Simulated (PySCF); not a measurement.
Order these species by their calculated properties.

Each SMILES stands for a single optimised conformer of the isolated species (atoms past krypton carry core potentials, spin–orbit coupling is left out). Electronic properties by PySCF.

The conformers computed, where there is a choice (atom-mapped SMILES and torsion angles):
- `[CH3:1][CH2:2][CH2:3][GeH:4]1[CH:5]=[CH:6][CH:7]=[CH:8]1`: C1–C2–C3–Ge4 179°, C2–C3–Ge4–C5 -49°
- `[H]/[N:1]=[CH:2]/[CH2:3][OH:4]`: N1–C2–C3–O4 0°, H–O4–C3–C2 0°
- `[CH3:1][CH2:2][CH2:3][C:4]1=[CH:5][CH:6]=[CH:7][GeH2:8]1`: C1–C2–C3–C4 180°, C2–C3–C4–C5 126°
- `[O:1]=[N:2][OH:3]`: H–O3–N2–O1 0°

The conformers of `C1=C[C@@H](C2CC2)[GeH2][CH2]1` aren't listed.

Question: Rank by lowest singlet excitation, lowest first (TDDFT CAM-B3LYP/def2-SVPD at PBE0-D3(BJ)/def2-SVP geometries).
A. `CC[CH2][GeH]1[CH]=CC=[CH]1` (C7H12Ge)
B. `CC#P` (C2H3P)
C. `C[P+](C)(C)C` ([C4H12P]+)
D. `[CH3][Sn]([N]=C=O)([N]=C=O)[N]=C=O` (C4H3N3O3Sn)
E. `[H]/N=C/CO` (C2H5NO)
F. `C[As](C)C` (C3H9As)
G. `CCC[C]1=CC=[CH][GeH2]1` (C7H12Ge)
H. `[O]=[Mo](=[O])([Br])[Br]` (Br2MoO2)

Answer: H (4.04 eV), B (4.30 eV), G (4.44 eV), A (4.55 eV), E (5.78 eV), D (6.30 eV), F (6.47 eV), C (10.38 eV).

Question: Rank by vertical ionisation energy, lowest first (ΔSCF CAM-B3LYP/def2-SVPD at PBE0-D3(BJ)/def2-SVP geometries).
A. `CC#P` (C2H3P)
B. `[O]=[Mo](=[O])([Br])[Br]` (Br2MoO2)
C. `CCC[C]1=CC=[CH][GeH2]1` (C7H12Ge)
D. `[H]/N=C/CO` (C2H5NO)
E. `CC[CH2][GeH]1[CH]=CC=[CH]1` (C7H12Ge)
F. `[CH3][Sn]([N]=C=O)([N]=C=O)[N]=C=O` (C4H3N3O3Sn)
G. `C1=C[C@@H](C2CC2)[GeH2][CH2]1` (C7H12Ge)

Answer: C (8.26 eV), E (8.50 eV), G (8.97 eV), A (9.80 eV), D (10.59 eV), F (10.90 eV), B (11.42 eV).

Give the two extremes of that set in kJ/mol.

`CCC[C]1=CC=[CH][GeH2]1`: 797 kJ/mol; `[O]=[Mo](=[O])([Br])[Br]`: 1102 kJ/mol.

Question: Rank by lowest triplet excitation (Tamm–Dancoff), highest first (TDA CAM-B3LYP/def2-SVPD at PBE0-D3(BJ)/def2-SVP geometries).
A. `C[P+](C)(C)C` ([C4H12P]+)
B. `C1=C[C@@H](C2CC2)[GeH2][CH2]1` (C7H12Ge)
C. `[H]/N=C/CO` (C2H5NO)
D. `CC[CH2][GeH]1[CH]=CC=[CH]1` (C7H12Ge)
E. `[CH3][Sn]([N]=C=O)([N]=C=O)[N]=C=O` (C4H3N3O3Sn)
F. `CC#P` (C2H3P)
G. `C[As](C)C` (C3H9As)
H. `[O]=[Mo](=[O])([Br])[Br]` (Br2MoO2)

Answer: A (10.06 eV), E (5.88 eV), G (5.43 eV), C (4.98 eV), B (4.31 eV), H (3.70 eV), F (3.31 eV), D (2.74 eV).

Question: Rank by electronic spatial extent ⟨r²⟩ about the centre of nuclear charge, lowest first (CAM-B3LYP/def2-SVPD at PBE0-D3(BJ)/def2-SVP geometries).
A. `C[As](C)C`
B. `[H]/N=C/CO`
C. `CCC[C]1=CC=[CH][GeH2]1`
D. `CC[CH2][GeH]1[CH]=CC=[CH]1`
E. `C[P+](C)(C)C`

Answer: B (270 bohr²), A (502 bohr²), E (596 bohr²), D (1528 bohr²), C (1728 bohr²).

Question: Rank by HOMO energy, highest first (CAM-B3LYP/def2-SVPD at PBE0-D3(BJ)/def2-SVP geometries).
A. `[CH3][Sn]([N]=C=O)([N]=C=O)[N]=C=O`
B. `[GeH2]1[C@H](C2CC2)C=C[CH2]1`
C. `[H]/N=C/CO`
D. `CC[CH2][GeH]1[CH]=CC=[CH]1`

Answer: D (-7.88 eV), B (-8.34 eV), C (-9.36 eV), A (-10.19 eV).

Give the two extremes of that set in hartree.

`[CH3][Sn]([N]=C=O)([N]=C=O)[N]=C=O`: -0.375 Eh; `CC[CH2][GeH]1[CH]=CC=[CH]1`: -0.290 Eh.

Question: Rank by smallest rotational constant, lowest first (PBE0-D3(BJ)/def2-SVP).
A. `[H]/N=C/CO` (C2H5NO)
B. `O=NO` (HNO2)
C. `N#[C][GeH2][SiH3]` (CH5GeNSi)
D. `[O]=[Mo](=[O])([Br])[Br]` (Br2MoO2)

Answer: D (0.613 GHz), C (1.608 GHz), A (5.014 GHz), B (11.897 GHz).

Give the two extremes of that set in cm⁻¹.

`[O]=[Mo](=[O])([Br])[Br]`: 0.0204 cm⁻¹; `O=NO` (nitrous acid): 0.3969 cm⁻¹.

Wall-clock times: PBE0-D3(BJ)/def2-SVP geometry optimisation (4 runs, 4 to 9 atoms), 4.6 s to 2.3 min each; TDDFT CAM-B3LYP/def2-SVPD (9 runs, 5 to 20 atoms), 7.4 s to 21 min each. They ran on one thread of various AMD EPYC, Arm Neoverse and Intel Xeon processors (where recorded). Each time covers all that its run computed. Some hosts were shared with other jobs.
